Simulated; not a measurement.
## Chalcopyrite ZnGeP2: cohesive energy by level of theory

No measured value is used here.

```tsv
level (code)	value (eV/atom)	cell (Å³/atom)
LDA	…	19.18
BLYP	…	21.68
PBE	3.18	20.50
PBEsol	…	19.69
revPBE	2.86	20.92
RPBE	2.81	21.09
PBE-D3(BJ)	3.51	19.76
PBEsol-D3(BJ)	3.89	19.15
rVV10	3.30	20.76
HSE06	3.18	20.11
```

Question: Some entries are withheld; supply them.

Answer: 
- LDA, value (eV/atom): 4.04
- BLYP, value (eV/atom): 2.70
- PBEsol, value (eV/atom): 3.60

Each level is taken at its own relaxed cell. Cutoffs and k meshes differ between the levels. The program's density-functional and Hartree–Fock values are scalar-relativistic unless marked +SOC, with PAW data made under PBE.
